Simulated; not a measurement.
Input for the program: R-B97M-V/def2-TZVPP on AlCl, 2S+1 = 1, a spin state set in the input, which need not be the lowest, a point of a bond scan (R = 2.155 Å).

Input:
```yaml
crystal:
  periodic: [false, false, false]
  atoms:
    - {symbol: Al, position_ang: [0.00000000, 0.00000000, 0.00000000]}
    - {symbol: Cl, position_ang: [0.00000000, 0.00000000, 2.15462000]}
basis:
  gaussian:
    orbitals: def2-TZVPP
    pivot_positions_ang: [[0.00000000, 0.00000000, 0.00000000], [0.00000000, 0.00000000, 2.15462000]]
hamiltonian:
  xc: {name: B97M-V}
output: {forces: true, orbitals: {seedname: ./end}}
```

The head of its log:

```
Functional definition: B97M-V
[...]
integrals: 0.02 GiB planned
563 factors; their error is unknown
mean field: 0.20 GiB planned
mean field evaluation 1: about -19115.8565 eV, gradient 1.7e1 eV
mean field evaluation 2: about -19114.7120 eV, gradient 2.6e1 eV
```

### Question
What total energy does the run end on?

### Answer
-702.5239 hartree.
